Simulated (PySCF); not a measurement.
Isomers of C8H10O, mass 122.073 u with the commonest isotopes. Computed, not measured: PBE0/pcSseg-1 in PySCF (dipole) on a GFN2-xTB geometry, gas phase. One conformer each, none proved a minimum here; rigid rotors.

Question: Order these by out-of-plane moment Σ m c² = (Ia + Ib − Ic)/2, smallest first.
A. `[CH2:1]=[CH:2][C:3](=[CH2:4])[C:5](=[CH2:6])[C:7]([CH3:8])=[O:9]` with C1–C2–C3–C4 22°, C2–C3–C5–C6 -124°, C3–C5–C7–C8 23°
B. `[CH3:1][CH2:2][O:3][c:4]1[cH:5][cH:6][cH:7][cH:8][cH:9]1` with C1–C2–O3–C4 -179°, C2–O3–C4–C5 179°
C. `[CH3:1][O:2][C:3]1=[CH:4][CH:5]=[CH:6][CH:7]=[CH:8][CH2:9]1` with C1–O2–C3–C4 -11°, C3–C4–C5–C6 -33°, C5–C6–C7–C8 34°, C7–C8–C9–C3 -71°, O2–C3–C9–C8 -110°
D. `[CH3:1][C@@H:2]([OH:3])[c:4]1[cH:5][cH:6][cH:7][cH:8][cH:9]1` with C1–C2–O3–H 61°, C1–C2–C4–C5 98°
E. `[CH:1]#[C:2][C@@H:3]1[C@@H:4]([CH3:5])[C@H:6]1[C@H:7]1[CH2:8][O:9]1` with C4–C6–C7–C8 -178°
F. `[CH3:1][C:2]#[C:3][C:4]1=[CH:5][O:6][CH2:7][CH2:8][CH2:9]1` with C4–C5–O6–C7 9°, C5–O6–C7–C8 -41°, O6–C7–C8–C9 62°, C7–C8–C9–C4 -47°

Answer: B (3.19 u·Å²), F (10.19 u·Å²), E (23.80 u·Å²), C (30.74 u·Å²), D (44.18 u·Å²), A (49.97 u·Å²).

Question: Order these by dipole moment, largest first.
A. `[CH3:1][C@@H:2]([OH:3])[c:4]1[cH:5][cH:6][cH:7][cH:8][cH:9]1` with C1–C2–O3–H 61°, C1–C2–C4–C5 98°
B. `[CH:1]#[C:2][C@@H:3]1[C@@H:4]([CH3:5])[C@H:6]1[C@H:7]1[CH2:8][O:9]1` with C4–C6–C7–C8 -178°
C. `[CH3:1][CH2:2][O:3][c:4]1[cH:5][cH:6][cH:7][cH:8][cH:9]1` with C1–C2–O3–C4 -179°, C2–O3–C4–C5 179°
D. `[CH2:1]=[CH:2][C:3](=[CH2:4])[C:5](=[CH2:6])[C:7]([CH3:8])=[O:9]` with C1–C2–C3–C4 22°, C2–C3–C5–C6 -124°, C3–C5–C7–C8 23°

Answer: D (3.03 D), A (1.62 D), C (1.42 D), B (1.18 D).

Question: Order these by rotational constant A, largest first.
A. `[CH3:1][O:2][C:3]1=[CH:4][CH:5]=[CH:6][CH:7]=[CH:8][CH2:9]1` with C1–O2–C3–C4 -11°, C3–C4–C5–C6 -33°, C5–C6–C7–C8 34°, C7–C8–C9–C3 -71°, O2–C3–C9–C8 -110°
B. `[CH3:1][CH2:2][O:3][c:4]1[cH:5][cH:6][cH:7][cH:8][cH:9]1` with C1–C2–O3–C4 -179°, C2–O3–C4–C5 179°
C. `[CH:1]#[C:2][C@@H:3]1[C@@H:4]([CH3:5])[C@H:6]1[C@H:7]1[CH2:8][O:9]1` with C4–C6–C7–C8 -178°
D. `[CH3:1][O:2][C@@:3]12[CH:4]=[CH:5][C@H:6]3[C@@H:7]1[C@@:8]23[CH3:9]` with C1–O2–C3–C4 -72°
E. `[CH3:1][C:2]#[C:3][C:4]1=[CH:5][O:6][CH2:7][CH2:8][CH2:9]1` with C4–C5–O6–C7 9°, C5–O6–C7–C8 -41°, O6–C7–C8–C9 62°, C7–C8–C9–C4 -47°
F. `[CH3:1][C@@H:2]([OH:3])[c:4]1[cH:5][cH:6][cH:7][cH:8][cH:9]1` with C1–C2–O3–H 61°, C1–C2–C4–C5 98°

Answer: B (4942 MHz), E (4726 MHz), F (3480 MHz), A (3174 MHz), D (2511 MHz), C (2452 MHz).

```json
{"SMILES": "C[C@@H](O)c1ccccc1", "point group": "C1", "Ia (u·Å²)": "145.24", "Ib (u·Å²)": "452.80", "Ic (u·Å²)": "509.69", "κ": "-0.90", "μa (D)": "0.74", "μb (D)": "0.08", "μc (D)": "1.44"}
{"SMILES": "CCOc1ccccc1", "point group": "Cs", "Ia (u·Å²)": "102.27", "Ib (u·Å²)": "547.36", "Ic (u·Å²)": "643.25", "κ": "-0.93", "μa (D)": "0.92", "μb (D)": "1.08", "μc (D)": "0.02"}
{"SMILES": "CC#CC1=COCCC1", "point group": "C1", "Ia (u·Å²)": "106.95", "Ib (u·Å²)": "631.49", "Ic (u·Å²)": "718.07", "κ": "-0.95", "μa (D)": "0.13", "μb (D)": "1.29", "μc (D)": "0.24"}
{"SMILES": "C#C[C@@H]1[C@@H](C)[C@H]1[C@H]1CO1", "point group": "C1", "Ia (u·Å²)": "206.11", "Ib (u·Å²)": "461.39", "Ic (u·Å²)": "619.89", "κ": "-0.66", "μa (D)": "0.52", "μb (D)": "0.04", "μc (D)": "1.06"}
{"SMILES": "C=CC(=C)C(=C)C(C)=O", "point group": "C1", "Ia (u·Å²)": "208.32", "Ib (u·Å²)": "401.59", "Ic (u·Å²)": "509.98", "κ": "-0.63", "μa (D)": "2.80", "μb (D)": "0.42", "μc (D)": "1.08"}
{"SMILES": "CO[C@@]12C=C[C@H]3[C@@H]1[C@]32C", "point group": "C1", "Ia (u·Å²)": "201.28", "Ib (u·Å²)": "297.21", "Ic (u·Å²)": "409.92", "κ": "-0.27", "μa (D)": "0.04", "μb (D)": "0.18", "μc (D)": "1.11"}
{"SMILES": "COC1=CC=CC=CC1", "point group": "C1", "Ia (u·Å²)": "159.21", "Ib (u·Å²)": "391.43", "Ic (u·Å²)": "489.16", "κ": "-0.76", "μa (D)": "1.24", "μb (D)": "0.57", "μc (D)": "0.63"}
```

Run times: 6 timed runs behind this (PBE0/pcSseg-1 NMR shielding; inputs of 19 atoms) took 28 to 68 s of wall time each (median 42 s), on one thread of various Arm Neoverse processors (where recorded). Some hosts were shared with other jobs, which can slow a run.
